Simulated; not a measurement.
Job for the program: R-CCSD(T)/aug-cc-pV(T+d)Z on H2S (SMILES S) with ghost functions, monomers drawn apart or pushed together. Files ending in .json are basis or fitting sets from the Basis Set Exchange.

Input:
```yaml
crystal:
  periodic: [false, false, false]
  atoms:
    - {symbol: S, position_ang: [-0.17997742, 0.12307327, 3.33387598]}
    - {symbol: H, position_ang: [0.96720406, -0.50295374, 3.02718599]}
    - {symbol: H, position_ang: [-0.92081818, -0.91811430, 2.92267162]}
basis:
  gaussian:
    orbitals: aug-cc-pV_T+d_Z.json
    ghost_atoms:
      - {symbol: C, position_ang: [0.17069780, -0.63454394, 0.19886427]}
      - {symbol: O, position_ang: [-0.00319992, 0.27863882, -0.43451027]}
magnetization: {spin_polarized: false}
correlation: {method: ccsd_t, electrons: outside_noble_gas}
scf: {lower_state_search: off}
```

It printed:

```
WARN dft: RAYON_NUM_THREADS=2 ignored (pool sized by the plan → 2); use --threads N
Functional definition: HF
these checks for a lower state are left out or cut short: stability, starts, cluster_reference, orbital_swaps, neighbouring_geometries, increment
integrals: 0.74 GiB planned
1141 factors; integrals over basis functions are off by at most 9.9e-4 eV
mean field: 0.45 GiB planned
mean field evaluation 1: about -10849.0319 eV, gradient 1.1e1 eV
mean field evaluation 2: about -10849.0334 eV, gradient 1.1e1 eV
mean field evaluation 4: about -10849.5959 eV, gradient 1.4e0 eV
mean field evaluation 8: about -10849.6109 eV, gradient 2.6e-5 eV
mean field -10849.61091776 eV, -398.7158470971 hartree, gradient 2.7e-6 eV, S^2 0.000000; 0 other end points of the search recorded, 0 dependent functions left out
5 core orbitals not correlated
reference -10849.61091776 eV, -398.7158470971 hartree; 4, 4 occupied and 184, 184 virtual orbitals, 1141 factors
second order -5.31589033 eV of doubles, -0.00000000 eV of singles
coupled cluster: 2.01 GiB planned
cycle   1  -5.78733262 eV  change   -4.7e-1 eV  update   5.0e-2
cycle   2  -5.95776372 eV  change   -1.7e-1 eV  update   1.6e-2
cycle   3  -5.96878635 eV  change   -1.1e-2 eV  update   4.4e-3
cycle   4  -5.96782576 eV  change    9.6e-4 eV  update   1.3e-3
cycle   5  -5.96734695 eV  change    4.8e-4 eV  update   3.5e-4
cycle   6  -5.96725581 eV  change    9.1e-5 eV  update   1.2e-4
cycle   7  -5.96725635 eV  change   -5.4e-7 eV  update   3.9e-5
cycle   8  -5.96725748 eV  change   -1.1e-6 eV  update   1.4e-5
cycle   9  -5.96725489 eV  change    2.6e-6 eV  update   4.2e-6
perturbative correction -0.23744333 eV, -0.0087258813 hartree
Total energy: -10855.81561597 eV, -398.9438655510 hartree
Checks for a lower state left out: stability, starts, cluster_reference, orbital_swaps, neighbouring_geometries, increment
```

The run converged.

Cost: around 24 core-seconds (rough).
